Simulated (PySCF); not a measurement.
Gas-phase reaction: AlCl2 + Al + O2 → 2 AlOCl

Method: PySCF energies (xtb for GFN2) plus ideal-gas RRHO corrections (1 bar). 'Table' is the NASA 1993 thermochemical table (part measured, part estimated). After a fit of one offset per element over all species, the range-separated, M06-2X, PBE0/def2-QZVP and CCSD(T)/def2-TZVPP enthalpies, where run, lie to one side of the table for AlCl2 (+44 kJ/mol), AlOCl (+112 kJ/mol): a fault of the table's entry, another state or a shared error of the levels is possible; this was not checked at source. S°(298 K) at PBE0/def2-TZVP differs from the NASA 1993 table for AlOCl (+8 J/mol/K); whether the harmonic model or the table's entry is off was not settled. † marks an energy on the PBE0/def2-TZVP geometry and frequencies; other levels use their own. CCSD(T) freezes the core. 6-31G* has spherical d functions here. Open shells (unrestricted): AlCl2 (multiplicity 2), Al (multiplicity 2, electronic degeneracy 6), O2 (multiplicity 3); the rest are closed-shell singlets. GFN2 has no spin-polarisation term. Spin-orbit splitting is ignored; it lowers the true energy and changes the entropy of Al. For this reaction the table lies outside the span of B3LYP, CCSD(T), M06-2X, MP2, PBE0, r2SCAN, ωB97M-V, ωB97X-V in their largest bases here; which side is off was not settled. CCSD(T) isn't extrapolated to the basis-set limit; its ΔH°(298 K) is -481.4 kJ in def2-SVP and -551.1 kJ in def2-TZVPP. The harmonic model lacks anharmonicity and excited electronic states, which grow with temperature; levels with a mode under 35 cm⁻¹ are left out. The table's entry may be an old estimate for AlCl2, AlOCl (not checked at source). Warning, large T1 diagnostic: AlOCl (CCSD(T)/def2-TZVPP†).

ΔH° and ΔS° at 298 K: table -746 kJ, -161 J/K; BLYP/def2-TZVP† -542 kJ, -145 J/K; CCSD(T)/def2-TZVPP† -551 kJ, -145 J/K; GFN2-xTB -1241 kJ, -156 J/K; HF/6-31G* -245 kJ, -147 J/K; ωB97M-V/def2-TZVP† -542 kJ, -145 J/K.

With the heat capacities included, give log10 K at 500, 1000, 1800, 2000, 2500 K for each.


| T (K) | table | BLYP/def2-TZVP† | CCSD(T)/def2-TZVPP† | GFN2-xTB | HF/6-31G* | ωB97M-V/def2-TZVP† |
|---|---|---|---|---|---|---|
| 500 | 69.5 | 49.0 | 50.0 | 121.5 | 17.9 | 49.1 |
| 1000 | 30.6 | 20.8 | 21.3 | 56.7 | 5.2 | 20.9 |
| 1800 | 13.5 | 8.4 | 8.7 | 28.1 | -0.3 | 8.4 |
| 2000 | 11.3 | 6.9 | 7.1 | 24.5 | -1.0 | 6.9 |
| 2500 | 7.5 | 4.1 | 4.3 | 18.1 | -2.2 | 4.1 |
Ten kJ in ΔG° is worth 1.04 decades in K at 500 K and 0.21 at 2500 K. Holding ΔH° and ΔS° at their 298 K values would give 7.2 (table), 3.7 (BLYP/def2-TZVP†), 3.9 (CCSD(T)/def2-TZVPP†) at 2500 K.
